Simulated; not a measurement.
Rock-salt TiN was calculated with HSE06 (PAW).

Run with plane-wave cutoff 520 eV, 14×14×14 k mesh, Fermi–Dirac smearing of a width set by the program, no spin polarisation, scalar-relativistic PAW data made under PBE.

Computed at the level's own relaxed cell.

Hill averages of the elastic tensor: K = 312.0 GPa, G = 205.9 GPa. Volume 9.308 Å³/atom, mean atomic mass 30.937 u.

**Question.** Work out the density, the sound velocities of a polycrystal and the elastic Debye temperature, and Pugh's ratio at this level.

**Answer.** ρ = 1.66054 × 30.937/9.308 = 5.519 g/cm³. v_l = √[(K + 4G/3)/ρ] = 10.309 km/s and v_t = √(G/ρ) = 6.108 km/s. The mean follows from 3/v_m³ = 1/v_l³ + 2/v_t³: v_m = 6.765 km/s. Θ_D = (ħ/k_B) v_m (6π²/V)^(1/3) = 76.38 K Å s/km × 6.765 × 1.8530 Å⁻¹ = 957 K, counting all atoms of the cell. K/G = 1.52, to be set beside Pugh's rough bound of 1.75 between brittle and ductile metals.

Note: hybrids on metals are sensitive to the k mesh.

The program is a quantum-chemistry and plane-wave code.
